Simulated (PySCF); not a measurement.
# C2H5NO (Acetaldoxime) at 6 levels

Wanted: a comparison of 6 runs (B3LYP/def2-SVP, M06-L/def2-SVP, revPBE/def2-SVP, wB97M-V/def2-SVP, wB97X/def2-SVP, CCSD(T)/def2-SVP) of C2H5NO (Acetaldoxime). Input form: a Python script.

Program for the calculation: PySCF 2.14.0.

2 further runs of the same task are left out: 2 set aside as unsound or not needed.

## 1. The molecule

C2H5NO: 9 atoms, total charge 0, spin state singlet. As SMILES, `C/C=N/O`. The coordinates come from a PBE0-D4/def2-TZVP relaxation. This is one conformer, not always the lowest.

Bond lengths: C1–C2 1.484 Å, C2–N3 1.265 Å, N3–O4 1.386 Å, C1–H5 1.094 Å, C1–H6 1.090 Å, C1–H7 1.094 Å, C2–H8 1.092 Å, O4–H9 0.961 Å. Some angles: C1–C2–N3 120.1°, C2–N3–O4 111.8°, C1–C2–H8 119.8°, N3–C2–H8 120.1°, C2–C1–H5 110.7°, C2–C1–H6 110.4°, C2–C1–H7 110.7°, N3–O4–H9 102.9°, H5–C1–H6 109.0°, H5–C1–H7 107.0°.

## 2. A single-point energy at B3LYP/def2-SVP (run 1)

Contents of run.py:

```python
from pyscf import gto, dft

mol = gto.Mole()
mol.atom = [
    ('C', (-0.999280, 0.587920, 0.688160)),
    ('C', (-0.158930, -0.219510, -0.230580)),
    ('N', (1.101880, -0.122630, -0.187900)),
    ('O', (1.712900, -0.949740, -1.116540)),
    ('H', (-1.619700, -0.060530, 1.313900)),
    ('H', (-0.373670, 1.207730, 1.329990)),
    ('H', (-1.679180, 1.232480, 0.123170)),
    ('H', (-0.631750, -0.898110, -0.944170)),
    ('H', (2.647720, -0.777630, -0.976020)),
]
mol.verbose = 3
mol.max_memory = 1860
mol.spin = 0
mol.basis = 'def2-svp'
mol.build()

mf = dft.RKS(mol, xc='b3lyp')
mf.conv_tol = 1e-10
mf.grids.level = 5
mf.kernel()
if not mf.converged:
    mf = mf.newton().run(mf.mo_coeff, mf.mo_occ)

energy = mf.e_tot
print('E(%s) = %.9f' % ('B3LYP', energy))
```

Launch:

```
$ OMP_NUM_THREADS=1 python run.py
```

The log of the run:

```text
converged SCF energy = -208.977900112369
E(B3LYP) = -208.977900112
```

Wall time 23 s (1 thread of Arm Neoverse V1, shared host); peak memory 0.39 GiB.

## 3. The energy at M06-L/def2-SVP (run 2)

Contents of calc.py:

```python
from pyscf import gto, dft

system = gto.M(
    atom='''
C       -0.999280       0.587920       0.688160
C       -0.158930      -0.219510      -0.230580
N        1.101880      -0.122630      -0.187900
O        1.712900      -0.949740      -1.116540
H       -1.619700      -0.060530       1.313900
H       -0.373670       1.207730       1.329990
H       -1.679180       1.232480       0.123170
H       -0.631750      -0.898110      -0.944170
H        2.647720      -0.777630      -0.976020
''',
    max_memory=1860,
    charge=0,
    verbose=3,
    basis='def2-svp',
)

myscf = dft.RKS(system, xc='m06-l')
myscf.conv_tol = 1e-10
myscf.grids.level = 5
myscf.kernel()
if not myscf.converged:
    myscf = myscf.newton().run(myscf.mo_coeff, myscf.mo_occ)

e_tot = myscf.e_tot
print('E(%s) = %.9f' % ('M06-L', e_tot))
```

Launch:

```
$ OMP_NUM_THREADS=1 python calc.py
```

The log of the run:

```text
converged SCF energy = -208.948618465373
E(M06-L) = -208.948618465
```

Run time: 65 s. Hardware: 1 thread of Arm Neoverse V1, shared host; peak memory 0.44 GiB.

Runs 3 to 5 aren't shown in full; the table further down has their settings and results.

## 4. The energy at CCSD(T)/def2-SVP (run 6)

Contents of run.py:

```python
# Acetaldoxime
from pyscf import gto, scf, cc

mol = gto.M(
    atom='''
C     -0.999280     0.587920     0.688160
C     -0.158930    -0.219510    -0.230580
N      1.101880    -0.122630    -0.187900
O      1.712900    -0.949740    -1.116540
H     -1.619700    -0.060530     1.313900
H     -0.373670     1.207730     1.329990
H     -1.679180     1.232480     0.123170
H     -0.631750    -0.898110    -0.944170
H      2.647720    -0.777630    -0.976020
''',
    charge=0,
    max_memory=1860,
    basis='def2-svp',
    spin=0,
    verbose=3,
)

calc0 = scf.RHF(mol)
calc0.conv_tol = 1e-10
calc0.kernel()
if not calc0.converged:
    calc0 = calc0.newton().run(calc0.mo_coeff, calc0.mo_occ)

mycc = cc.CCSD(calc0, frozen=4)
mycc.kernel()
e_t = mycc.ccsd_t()
etot = mycc.e_tot + e_t
print('E(%s) = %.9f' % ('CCSD(T)', etot))
```

Launch:

```
$ OMP_NUM_THREADS=1 python run.py
```

The log of the run:

```text
converged SCF energy = -207.728719117706
E(CCSD) = -208.3928729105359  E_corr = -0.6641537928301644
CCSD(T) correction = -0.0209436763287801
E(CCSD(T)) = -208.413816587
```

It took 39 s on 1 thread of Arm Neoverse V1, shared host; peak memory 0.38 GiB.

## 5. The series

```csv
run,level,nlc grid,integration grid,energy (Eh),dipole moment (D) of the reference,HOMO energy (eV),LUMO energy (eV),wall time
1,B3LYP/def2-SVP,–,5,-208.977900,0.45,-6.89,0.20,23 s
2,M06-L/def2-SVP,–,5,-208.948618,0.50,-6.06,-0.49,65 s
3,revPBE/def2-SVP,–,5,-208.920036,0.29,-5.68,-0.56,22 s
4,wB97M-V/def2-SVP,1,5,-208.885571,0.51,-9.48,2.77,2.1 min
5,wB97X/def2-SVP,–,5,-208.920545,0.56,-9.58,2.76,31 s
6,CCSD(T)/def2-SVP,–,–,-208.413817,0.93,-10.50,4.66,39 s
```

## 6. Results

| quantity | value |
| --- | --- |
| run 6: total energy | -208.41382 Eh |
| run 6: dipole moment (Hartree–Fock density) | 0.93 D |
| run 6: HOMO energy (Hartree–Fock orbitals) | -10.50 eV |
| run 6: LUMO energy (Hartree–Fock orbitals) | 4.66 eV |
| run 6: HOMO–LUMO gap (Hartree–Fock orbitals) | 15.16 eV |
| run 6: correlation energy (4 core orbitals frozen) | -685.1 mEh |
| run 6: (T) correction | -20.94 mEh |
| run 6: T1 diagnostic | 0.013 |

Over runs 1, 2, 3, 4, 5 the dipole moment (its size) runs from 0.29 D (revPBE/def2-SVP) to 0.56 D (wB97X/def2-SVP). Over runs 1, 2, 3, 4, 5 the HOMO–LUMO gap runs from 5.12 eV (revPBE/def2-SVP) to 12.34 eV (wB97X/def2-SVP). Totals of different functionals can't be ranked against each other. All runs together took 5.1 min, the longest 2.1 min.
